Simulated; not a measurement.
Input file for the program: R-RI-MP2/aug-cc-pVQZ on CH4 (SMILES C). Files ending in .json are basis or fitting sets from the Basis Set Exchange.

Input:
```yaml
crystal:
  periodic: [false, false, false]
  atoms:
    - {symbol: C, position_ang: [0.44748660, 0.33524921, 4.17592555]}
    - {symbol: H, position_ang: [-0.56936235, 0.23864188, 3.79825419]}
    - {symbol: H, position_ang: [0.85974556, -0.65412416, 4.36725210]}
    - {symbol: H, position_ang: [1.06243307, 0.84729706, 3.43713186]}
    - {symbol: H, position_ang: [0.43639807, 0.91184128, 5.09975918]}
basis:
  gaussian:
    orbitals: aug-cc-pVQZ
    fitting: {mean_field: def2-universal-JKFIT, correlation: aug-cc-pVQZ-RIFIT.json}
magnetization: {spin_polarized: false}
correlation: {method: mp2, electrons: outside_noble_gas}
scf: {lower_state_search: off}
```

Output:

```
WARN dft: RAYON_NUM_THREADS=1 ignored (pool sized by the plan → 1); use --threads N
Functional definition: HF
these checks for a lower state are left out or cut short: stability, starts, cluster_reference, orbital_swaps, neighbouring_geometries, increment
integrals: 0.16 GiB planned
147 factors; integrals over basis functions are off by at most 3.9e0 eV
mean field: 0.28 GiB planned
mean field evaluation 1: about -1092.8817 eV, gradient 2.5e1 eV
mean field evaluation 2: about -1094.1204 eV, gradient 9.4e0 eV
mean field evaluation 4: about -1094.3385 eV, gradient 2.0e-1 eV
mean field evaluation 8: about -1094.3388 eV, gradient 1.8e-6 eV
mean field -1094.33879528 eV, -40.2162089572 hartree, gradient 1.8e-6 eV, S^2 0.000000; 0 other end points of the search recorded, 0 dependent functions left out
1 core orbitals not correlated
488 factors; their error is unknown
reference -1094.33879528 eV, -40.2162089572 hartree; 4, 4 occupied and 259, 259 virtual orbitals, 488 factors
second order -5.74414125 eV of doubles, -0.00000000 eV of singles
Total energy: -1100.08293653 eV, -40.4273022546 hartree
Checks for a lower state left out: stability, starts, cluster_reference, orbital_swaps, neighbouring_geometries, increment
```

Self-consistency was reached.

Cost: about 1.1 core-seconds (a rough figure).
